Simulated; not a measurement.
```yaml
crystal:
  periodic: [false, false, false]
  atoms:
    - {symbol: N, position_ang: [-1.130314, 1.295410, 0.935972]}
    - {symbol: P, position_ang: [-0.801225, -0.338119, 1.215969]}
    - {symbol: N, position_ang: [0.615221, -0.810190, 0.370560]}
    - {symbol: C, position_ang: [0.800047, -0.656164, -1.009608]}
    - {symbol: F, position_ang: [0.992463, 0.684270, -1.392681]}
    - {symbol: H, position_ang: [-0.807353, 1.923776, 1.654522]}
    - {symbol: H, position_ang: [-0.993394, 1.684615, 0.014048]}
    - {symbol: H, position_ang: [-1.667718, -0.848518, 0.215686]}
    - {symbol: H, position_ang: [1.463420, -0.800310, 0.916197]}
    - {symbol: H, position_ang: [-0.090340, -0.994583, -1.545593]}
    - {symbol: H, position_ang: [1.684593, -1.197088, -1.354469]}
basis:
  gaussian: {orbitals: cc-pVTZ-DK}
magnetization: {spin_polarized: true, initial_magnetization: 1}
hamiltonian: {xc: {name: HF}, pseudopotentials: {relativity: scalar}}
output: {forces: true}
```

```sh
$ dft run in.yaml --threads 4 --pin off --events-out ev --progress --plain --max-ram 10444MiB
```

Output, abridged:

```
Error: a molecule whose nuclei and cores have a total charge of 50 cannot have a net charge of 0 together with 1 unpaired electrons
```

Question: What is wrong with this run?

Answer: The number of unpaired electrons doesn't fit the electron count. The program refused the input.
